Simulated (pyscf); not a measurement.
`[BH2][CH2][CH3]` → `[BH2][CH]=[CH2]` + `[H][H]`, an elimination (singlet surface; C–H, C–H broken, H–H formed). PySCF, gas phase, ωB97X-D3(BJ)/def2-SVP geometries. Energies in kcal/mol from the reactant's lowest minimum found.

Small-basis levels: PySCF, no dispersion term, spherical d functions. 

Q: Quick SVWN5/6-31G* single points give ΔE‡ = 88.3 kcal/mol and ΔE = +44.1 kcal/mol. What does ωB97M-D3(BJ)/def2-TZVP give, and how far is the quick result from it?

A: ωB97M-D3(BJ)/def2-TZVP gives ΔE‡ = 93.8 kcal/mol and ΔE = +34.5 kcal/mol. SVWN5/6-31G* lies 5.5 kcal/mol under it in the barrier and 9.6 kcal/mol over it in the reaction energy, so on this step it does not hold to within 3.0 kcal/mol. ωB97M-D3(BJ)/def2-TZVP has limits of its own. At the saddle there is also a short C–H contact that neither side keeps. The reactant also has a lower saddle, which leads only back to H₂B–CH₂–CH₃ itself, with the boryl group moved to the other carbon, one hydrogen passed from that carbon to boron and another from boron to the carbon it left (barrier +22.8 kcal/mol at ωB97M-D3(BJ)/def2-TZVP, against +93.8 kcal/mol here). H₂B–CH₂–CH₃ lies 15.0 kcal/mol over its isomer H₃C–BH–CH₃ (electronic energy, ωB97M-D3(BJ)/def2-TZVP). This is the saddle that the search found; another between the same sides may lie lower.
